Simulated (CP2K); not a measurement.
# CH2N2 (cyanamide): GFN2-xTB

Aim: the energy change on altering one bond length of CH2N2 (cyanamide) at GFN2-xTB, from 2 runs. 

The calculation is run with CP2K 2026.2.

4 further runs of the same task are left out: 3 that didn't finish, 1 set aside as unsound or not needed.

### 1 Starting point

CH2N2: 5 atoms, total charge 0, spin state singlet. SMILES: `N#CN`. The coordinates come from a PBE0-D4/def2-TZVP relaxation.

Bond lengths: N1–C2 1.154 Å, C2–N3 1.335 Å, N3–H4 1.009 Å, N3–H5 1.009 Å. Angles: N1–C2–N3 177.4°, C2–N3–H4 115.2°, C2–N3–H5 115.2°, H4–N3–H5 113.6°.

### 2 The energy at GFN2-xTB

Input file job.inp:

```
&FORCE_EVAL
    METHOD Quickstep
    &DFT
        CHARGE 0
        MULTIPLICITY 1
        &QS
            METHOD XTB
            EPS_DEFAULT 1.0E-10
            &XTB
                GFN_TYPE TBLITE
                &TBLITE
                    METHOD GFN2
                &END TBLITE
                CHECK_ATOMIC_CHARGES F
            &END XTB
        &END QS
        &POISSON
            PERIODIC NONE
            POISSON_SOLVER ANALYTIC
        &END POISSON
        &SCF
            SCF_GUESS ATOMIC
            EPS_SCF 1.0E-06
            MAX_SCF 150
            ADDED_MOS 8
            &DIAGONALIZATION
                ALGORITHM STANDARD
            &END DIAGONALIZATION
            &MIXING
                METHOD DIRECT_P_MIXING
                ALPHA 0.4
            &END MIXING
        &END SCF
        &PRINT
            &MOMENTS
                PERIODIC F
                REFERENCE COM
                MAX_MOMENT 1
            &END MOMENTS
            &MO ON
                ENERGIES T
                OCCUPATION_NUMBERS T
                NDIGITS 6
                &EACH
                    QS_SCF 0
                &END EACH
                ADD_LAST NUMERIC
            &END MO
            &HIRSHFELD OFF
            &END HIRSHFELD
        &END PRINT
    &END DFT
    &SUBSYS
        &CELL
            ABC [angstrom] 17.3 18.5 18.3
            PERIODIC NONE
        &END CELL
        &COORD
            N      9.323905     7.977065    10.311075
            C      9.092835     8.723805     9.461915
            N      8.868135     9.561425     8.446895
            H      7.976095     9.452695     7.988925
            H      9.119515    10.522935     8.618995
        &END COORD
    &END SUBSYS
&END FORCE_EVAL

&GLOBAL
    PROJECT_NAME job
    RUN_TYPE ENERGY
    PRINT_LEVEL MEDIUM
&END GLOBAL
```

The run is started by

```
OMP_NUM_THREADS=1 cp2k.psmp job.inp > job.out
```

Standard output:

```text
CP2K| version string:                                       CP2K version 2026.2
[...]
 GLOBAL| Method name                                                        CP2K
[...]
 GLOBAL| Run type                                                         ENERGY
[...]
                             - Atoms:                                          5
[...]
                             - Spherical basis functions:                     14
[...]
 Number of electrons:                                                         16
[...]
  *** SCF run converged in    14 steps ***
[...]
  Fermi energy:                                                -0.23322959961982
[...]
 TB_DIPOLE| Moment [Debye]         -1.01213765       2.26193070      -2.00544146
 TB_DIPOLE| Derivative [a.u.]       0.00000000       0.00000000       0.00000000
[...]
 ENERGY| Total FORCE_EVAL ( QS ) energy [hartree]             -8.956479273825456
[...]
```

Wall time 0.3 s (1 thread of Arm Neoverse V1, shared host).

### 3 The distorted shape, same level

Input file mol.inp:

```
&FORCE_EVAL
  METHOD Quickstep
  &DFT
    CHARGE 0
    MULTIPLICITY 1
    # Quickstep
    &QS
      METHOD XTB
      EPS_DEFAULT 1.0E-10
      &XTB
        GFN_TYPE TBLITE
        &TBLITE
          METHOD GFN2
        &END TBLITE
        CHECK_ATOMIC_CHARGES F
      &END XTB
    &END QS
    &POISSON
      PERIODIC NONE
      POISSON_SOLVER ANALYTIC
    &END POISSON
    # SCF settings
    &SCF
      SCF_GUESS ATOMIC
      EPS_SCF 1.0E-06
      MAX_SCF 150
      ADDED_MOS 8
      &DIAGONALIZATION
        ALGORITHM STANDARD
      &END DIAGONALIZATION
      &MIXING
        METHOD DIRECT_P_MIXING
        ALPHA 0.4
      &END MIXING
    &END SCF
    # extra output
    &PRINT
      &MOMENTS
        PERIODIC F
        REFERENCE COM
        MAX_MOMENT 1
      &END MOMENTS
      &MO ON
        ENERGIES T
        OCCUPATION_NUMBERS T
        NDIGITS 6
        &EACH
          QS_SCF 0
        &END EACH
        ADD_LAST NUMERIC
      &END MO
      &HIRSHFELD OFF
      &END HIRSHFELD
    &END PRINT
  &END DFT
  &SUBSYS
    &CELL
      ABC [angstrom] 17.4 18.8 18.6
      PERIODIC NONE
    &END CELL
    &COORD
      N      9.407613     8.001412    10.613341
      C      9.176543     8.748152     9.764180
      N      8.884427     9.837078     8.444630
      H      7.992387     9.728349     7.986660
      H      9.135807    10.798589     8.616730
    &END COORD
  &END SUBSYS
&END FORCE_EVAL

&GLOBAL
  PROJECT mol
  RUN_TYPE ENERGY
  PRINT_LEVEL MEDIUM
&END GLOBAL
```

The run is started by

```
OMP_NUM_THREADS=1 cp2k.psmp mol.inp > mol.out
```

Standard output:

```text
CP2K| version string:                                       CP2K version 2026.2
[...]
 GLOBAL| Method name                                                        CP2K
[...]
 GLOBAL| Run type                                                         ENERGY
[...]
                             - Atoms:                                          5
[...]
                             - Spherical basis functions:                     14
[...]
 Number of electrons:                                                         16
[...]
  *** SCF run converged in    14 steps ***
[...]
  Fermi energy:                                                -0.27124258430081
[...]
 TB_DIPOLE| Moment [Debye]         -0.71132207       1.36400097      -1.02608133
 TB_DIPOLE| Derivative [a.u.]       0.00000000       0.00000000       0.00000000
[...]
 ENERGY| Total FORCE_EVAL ( QS ) energy [hartree]             -8.878979002161282
[...]
```

Wall time 0.28 s (1 thread of Arm Neoverse V1, shared host).

### 4 Summary of results

Level: GFN2-xTB.

```
                                                         quantity         value
                                        first shape: total energy   -8.95648 Eh
           first shape: dipole moment (from atomic charges alone)        3.19 D
                                         first shape: HOMO energy     -11.26 eV
                                         first shape: LUMO energy      -5.45 eV
                                       first shape: HOMO–LUMO gap       5.81 eV
                                   first shape: dispersion energy  -3.63 kJ/mol
                                    distorted shape: total energy   -8.87898 Eh
       distorted shape: dipole moment (from atomic charges alone)        1.85 D
                                     distorted shape: HOMO energy     -11.12 eV
                                     distorted shape: LUMO energy      -6.48 eV
                                   distorted shape: HOMO–LUMO gap       4.63 eV
                               distorted shape: dispersion energy  -3.54 kJ/mol
energy change with the C2–N3 bond stretched from 1.335 to 1.736 Å      2.109 eV
```

In words: With the C2–N3 bond stretched from 1.335 to 1.736 Å the energy rises by 2.11 eV (49 kcal/mol). The first shape isn't relaxed at this level, so the change isn't measured from a minimum. The dipole (first shape) comes from point charges on the atoms alone, without atomic dipoles, so it is partial. The dipole (distorted shape) comes from point charges on the atoms alone, without atomic dipoles, so it is partial.
